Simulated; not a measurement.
A run for the program: R-CCSD(T)/aug-cc-pVDZ on CH7NO (a complex), monomers drawn apart or pushed together.

Input:
```yaml
crystal:
  periodic: [false, false, false]
  atoms:
    - {symbol: O, position_ang: [0.03629895, 0.48707082, 0.46075964]}
    - {symbol: H, position_ang: [-0.30128015, 0.52749047, 1.38019827]}
    - {symbol: H, position_ang: [-0.52079858, -0.15249446, 0.00807339]}
    - {symbol: C, position_ang: [0.34069201, -0.41363727, 4.10848933]}
    - {symbol: N, position_ang: [-0.59413441, 0.57351736, 3.55695688]}
    - {symbol: H, position_ang: [1.32436847, -0.25378828, 3.66759118]}
    - {symbol: H, position_ang: [0.01385854, -1.41330990, 3.82117901]}
    - {symbol: H, position_ang: [0.43754571, -0.38316495, 5.19960947]}
    - {symbol: H, position_ang: [-0.31423406, 1.51484825, 3.80732846]}
    - {symbol: H, position_ang: [-1.52859092, 0.43486536, 3.92271021]}
basis:
  gaussian:
    orbitals: aug-cc-pVDZ
magnetization: {spin_polarized: false}
correlation: {method: ccsd_t, electrons: outside_noble_gas}
scf: {lower_state_search: off}
```

It printed:

```
WARN dft: RAYON_NUM_THREADS=1 ignored (pool sized by the plan → 1); use --threads N
Functional definition: HF
these checks for a lower state are left out or cut short: stability, starts, cluster_reference, orbital_swaps, neighbouring_geometries, increment
integrals: 0.29 GiB planned
1270 factors; integrals over basis functions are off by at most 8.4e-4 eV
mean field: 0.30 GiB planned
mean field evaluation 1: about -4656.7413 eV, gradient 4.4e1 eV
mean field evaluation 2: about -4656.7411 eV, gradient 4.4e1 eV
mean field evaluation 4: about -4660.7110 eV, gradient 3.1e0 eV
mean field evaluation 8: about -4660.7437 eV, gradient 2.5e-4 eV
mean field -4660.74374342 eV, -171.2791734049 hartree, gradient 2.9e-6 eV, S^2 0.000000; 0 other end points of the search recorded, 0 dependent functions left out
3 core orbitals not correlated
reference -4660.74374342 eV, -171.2791734049 hartree; 11, 11 occupied and 118, 118 virtual orbitals, 1270 factors
second order -15.40596810 eV of doubles, -0.00000000 eV of singles
coupled cluster: 0.84 GiB planned
cycle   1  -15.95481544 eV  change   -5.5e-1 eV  update   8.1e-2
cycle   2  -16.31497608 eV  change   -3.6e-1 eV  update   2.3e-2
cycle   3  -16.40154299 eV  change   -8.7e-2 eV  update   1.1e-2
cycle   4  -16.39870671 eV  change    2.8e-3 eV  update   2.4e-3
cycle   5  -16.39844866 eV  change    2.6e-4 eV  update   9.2e-4
cycle   6  -16.39869121 eV  change   -2.4e-4 eV  update   2.8e-4
cycle   7  -16.39856809 eV  change    1.2e-4 eV  update   1.0e-4
cycle   8  -16.39852452 eV  change    4.4e-5 eV  update   3.4e-5
cycle   9  -16.39852146 eV  change    3.1e-6 eV  update   1.3e-5
perturbative correction -0.44903007 eV, -0.0165015509 hartree
Total energy: -4677.59129495 eV, -171.8983095042 hartree
Checks for a lower state left out: stability, starts, cluster_reference, orbital_swaps, neighbouring_geometries, increment
```

Self-consistency was reached.

Cost: very roughly 16 core-seconds.
